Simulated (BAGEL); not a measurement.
# BPH3Cl (SMILES PBCl), step by step

Wanted: the energy (HF/cc-pVDZ-DK), then a single-point energy (CASSCF(2,2)/cc-pVDZ-DK) of BPH3Cl. 

Program for the calculation: BAGEL 1.2.2.

2 further runs of the same task are left out: 2 set aside as unsound or not needed.

## (1) Starting point

The species is BPH3Cl (6 atoms), meant as a singlet with charge 0. SMILES: `PBCl`. The coordinates come from a GFN2-xTB relaxation. This is one conformer, not always the lowest.

Bond lengths: P1–B2 1.884 Å, B2–Cl3 1.695 Å, P1–H4 1.380 Å, P1–H5 1.379 Å, B2–H6 1.173 Å. Angles: P1–B2–Cl3 120.0°, P1–B2–H6 120.9°, Cl3–B2–H6 118.6°, B2–P1–H4 100.2°, B2–P1–H5 98.8°, H4–P1–H5 96.0°.

## (2) The energy at HF/cc-pVDZ-DK (DKH2, density fitting with tzvpp-jkfit) (run 1)

Input file input.json:

```json
{ "bagel": [

{
  "title": "molecule",
  "basis": "cc-pvdz-dk.json",
  "df_basis": "tzvpp-jkfit",
  "angstrom": true,
  "dkh": true,
  "finite_nucleus": true,
  "geometry": [
    { "atom": "P", "xyz": [      -0.377850,       0.516840,      -0.948490 ] },
    { "atom": "B", "xyz": [       0.665420,      -0.279920,       0.403140 ] },
    { "atom": "Cl", "xyz": [       0.669800,      -1.964800,       0.589550 ] },
    { "atom": "H", "xyz": [      -1.530850,      -0.233270,      -0.840970 ] },
    { "atom": "H", "xyz": [      -0.846400,       1.603250,      -0.239160 ] },
    { "atom": "H", "xyz": [       1.419880,       0.357890,       1.035930 ] }
  ]
},

{
  "title": "hf"
},

{
  "title": "print",
  "file": "orbitals.molden",
  "orbitals": true
}

]}
```

The basis set cc-pVDZ-DK is read from a file made from the Basis Set Exchange's data (not shown).

Command:

```console
$ BAGEL_NUM_THREADS=1 BAGEL input.json > input.out
```

What it wrote:

```text
* using 1 threads per process

  ===============================================================
  ===============================================================

  *** Geometry ***

  { "atom" : "P", "xyz" : [     -0.714033,      0.976686,     -1.792386 ] },
  { "atom" : "B", "xyz" : [      1.257462,     -0.528972,      0.761824 ] },
  { "atom" : "Cl", "xyz" : [      1.265739,     -3.712934,      1.114088 ] },
  { "atom" : "H", "xyz" : [     -2.892887,     -0.440816,     -1.589203 ] },
  { "atom" : "H", "xyz" : [     -1.599464,      3.029703,     -0.451947 ] },
  { "atom" : "H", "xyz" : [      2.683184,      0.676314,      1.957624 ] },

  Number of auxiliary basis functions:      385

  Since a DF basis is specified, we compute 2- and 3-index integrals:
    o Being stored without compression. Storage requirement is 0.013 GB

  Number of basis functions:       65
  Number of electrons      :       40

    * METHOD: MOLECULE                             0.13

  *** RHF ***

  === Nuclear Repulsion ===
   119.2759256126

      * DIIS with orbital gradients will be used.

  === RHF iteration (cc-pvdz-dk.json) ===
      0       -824.38351729          0.00963384           0.03
      1       -824.44111209          0.00336718           0.03
      2       -824.44756508          0.00123076           0.03
      3       -824.44856441          0.00024103           0.03
      4       -824.44861637          0.00010116           0.03
      5       -824.44862712          0.00003222           0.03
      6       -824.44862830          0.00001060           0.03
      7       -824.44862844          0.00000386           0.03
      8       -824.44862846          0.00000127           0.03
      9       -824.44862846          0.00000043           0.03
     10       -824.44862846          0.00000015           0.03
     11       -824.44862846          0.00000005           0.03
     12       -824.44862846          0.00000002           0.03
     13       -824.44862846          0.00000001           0.03
    * SCF iteration converged.

    * Permanent dipole moment:
           (    0.179645,    -0.262703,    -0.224317) a.u.

    * METHOD: HF                                   0.56

    * METHOD: PRINT                                0.01

  ===============================================================
```

Wall time 0.85 s (1 thread of Arm Neoverse V1, shared host); peak memory 0.081 GiB.

## (3) A single-point energy at CASSCF(2,2)/cc-pVDZ-DK (DKH2, density fitting with tzvpp-jkfit, 2 states averaged) (run 2)

Input file job.json:

```json
{ "bagel": [

{
  "title": "molecule",
  "basis": "cc-pvdz-dk.json",
  "df_basis": "tzvpp-jkfit",
  "angstrom": true,
  "dkh": true,
  "finite_nucleus": true,
  "geometry": [
    { "atom": "P", "xyz": [      -0.377850,       0.516840,      -0.948490 ] },
    { "atom": "B", "xyz": [       0.665420,      -0.279920,       0.403140 ] },
    { "atom": "Cl", "xyz": [       0.669800,      -1.964800,       0.589550 ] },
    { "atom": "H", "xyz": [      -1.530850,      -0.233270,      -0.840970 ] },
    { "atom": "H", "xyz": [      -0.846400,       1.603250,      -0.239160 ] },
    { "atom": "H", "xyz": [       1.419880,       0.357890,       1.035930 ] }
  ]
},

{
  "title": "hf"
},

{
  "title": "casscf",
  "nstate": 2,
  "nact": 2,
  "nclosed": 19,
  "active": [13, 24],
  "maxiter": 200,
  "natocc": true
},

{
  "title": "print",
  "file": "orbitals.molden",
  "orbitals": true
}

]}
```

The basis set cc-pVDZ-DK is read from a file made from the Basis Set Exchange's data (not shown).

Command:

```console
$ BAGEL_NUM_THREADS=1 BAGEL job.json > job.out
```

What it wrote:

```text
* using 1 threads per process

  ===============================================================
  ===============================================================

  *** Geometry ***

  { "atom" : "P", "xyz" : [     -0.714033,      0.976686,     -1.792386 ] },
  { "atom" : "B", "xyz" : [      1.257462,     -0.528972,      0.761824 ] },
  { "atom" : "Cl", "xyz" : [      1.265739,     -3.712934,      1.114088 ] },
  { "atom" : "H", "xyz" : [     -2.892887,     -0.440816,     -1.589203 ] },
  { "atom" : "H", "xyz" : [     -1.599464,      3.029703,     -0.451947 ] },
  { "atom" : "H", "xyz" : [      2.683184,      0.676314,      1.957624 ] },

  Number of auxiliary basis functions:      385

  Since a DF basis is specified, we compute 2- and 3-index integrals:
    o Being stored without compression. Storage requirement is 0.013 GB

  Number of basis functions:       65
  Number of electrons      :       40

    * METHOD: MOLECULE                             0.13

  *** RHF ***

  === Nuclear Repulsion ===
   119.2759256126

      * DIIS with orbital gradients will be used.

  === RHF iteration (cc-pvdz-dk.json) ===
      0       -824.38351729          0.00963384           0.03
      1       -824.44111209          0.00336718           0.03
      2       -824.44756508          0.00123076           0.03
      3       -824.44856441          0.00024103           0.03
      4       -824.44861637          0.00010116           0.03
      5       -824.44862712          0.00003222           0.03
      6       -824.44862830          0.00001060           0.03
      7       -824.44862844          0.00000386           0.03
      8       -824.44862846          0.00000127           0.04
      9       -824.44862846          0.00000043           0.03
     10       -824.44862846          0.00000015           0.03
     11       -824.44862846          0.00000005           0.03
     12       -824.44862846          0.00000002           0.03
     13       -824.44862846          0.00000001           0.03
    * SCF iteration converged.

    * Permanent dipole moment:
           (    0.179645,    -0.262703,    -0.224317) a.u.

    * METHOD: HF                                   0.58

  ---------------------------
      CASSCF calculation
  ---------------------------

    ==== Active orbitals : =====
         Orbital 13
         Orbital 24
    ============================

    * nstate   :      2
    * nclosed  :     19
    * nact     :      2
    * nvirt    :     44
  === CASSCF iteration (cc-pvdz-dk.json) ===

    * Using the second-order algorithm

      0  0      -824.44888551     6.00e-03      0.01
      0  1      -823.58034044     0.00e+00      0.01

      1  0      -824.44652691     1.91e-03      0.25
      1  1      -823.59702012     0.00e+00      0.25

      2  0      -824.44005732     8.26e-03      0.29
      2  1      -823.83321102     0.00e+00      0.29

      3  0      -824.44503319     6.86e-03      0.20
      3  1      -824.08390420     0.00e+00      0.20

      4  0      -824.44387288     2.23e-03      0.20
      4  1      -824.13904904     0.00e+00      0.20

      5  0      -824.43536525     5.19e-03      0.16
      5  1      -824.23949852     0.00e+00      0.16

      6  0      -824.44320547     3.90e-04      0.16
      6  1      -824.24335782     0.00e+00      0.16

      7  0      -824.44431518     2.10e-04      0.17
      7  1      -824.24334410     0.00e+00      0.17

      8  0      -824.44455985     6.67e-05      0.16
      8  1      -824.24320345     0.00e+00      0.16

      9  0      -824.44459657     1.92e-05      0.16
      9  1      -824.24317537     0.00e+00      0.16

     10  0      -824.44460597     5.50e-06      0.16
     10  1      -824.24316669     0.00e+00      0.16

     11  0      -824.44460865     1.58e-06      0.17
     11  1      -824.24316406     0.00e+00      0.17

     12  0      -824.44460942     4.51e-07      0.16
     12  1      -824.24316330     0.00e+00      0.16

     13  0      -824.44460965     1.29e-07      0.17
     13  1      -824.24316308     0.00e+00      0.17

     14  0      -824.44460971     3.71e-08      0.16
     14  1      -824.24316301     0.00e+00      0.16

     15  0      -824.44460973     1.06e-08      0.15
     15  1      -824.24316300     0.00e+00      0.15

     16  0      -824.44460973     3.07e-09      0.14
     16  1      -824.24316299     0.00e+00      0.14

    * Second-order optimization converged. *

     guess   0:   closed 1.                   open ..
     guess   1:   closed ..                   open 11

  === FCI iteration ===

      0  0      -824.44422756     6.93e-03      0.00
      0  1      -824.24316096     3.92e-04      0.00

      1  0 *    -824.44460973     1.26e-16      0.00
      1  1 *    -824.24316299     1.66e-16      0.00

     * ci vector, state   0, <S^2> = 0.0000
       2.     0.9952179393
       ab    -0.0662646709
       ba    -0.0662646709

     * ci vector, state   1, <S^2> = 0.0000
       ab     0.7039950237
       ba     0.7039950237
       2.     0.0936764991

    * METHOD: CASSCF                               2.99

    * METHOD: PRINT                                0.01

  ===============================================================
```

Run time: 3.9 s. Hardware: 1 thread of Arm Neoverse V1, shared host; peak memory 0.14 GiB.

## (4) Results

| quantity | value |
| --- | --- |
| run 1, HF/cc-pVDZ-DK: total energy | -824.44863 Eh |
| run 1, HF/cc-pVDZ-DK: dipole moment | 0.99 D |
| run 1, HF/cc-pVDZ-DK: HOMO energy | -10.05 eV |
| run 1, HF/cc-pVDZ-DK: LUMO energy | 2.09 eV |
| run 1, HF/cc-pVDZ-DK: HOMO–LUMO gap | 12.14 eV |
| run 2, CASSCF(2,2)/cc-pVDZ-DK: energy of the lowest of 2 roots | -824.44461 Eh |
| run 2, CASSCF(2,2)/cc-pVDZ-DK: lowest excitation energy within this active space | 5.48 eV |

In words: The orbitals (run 2, CASSCF(2,2)/cc-pVDZ-DK) are averaged over several states, so each root lies above its own optimum (it can stand above Hartree-Fock), and forces and dipoles share that bias.
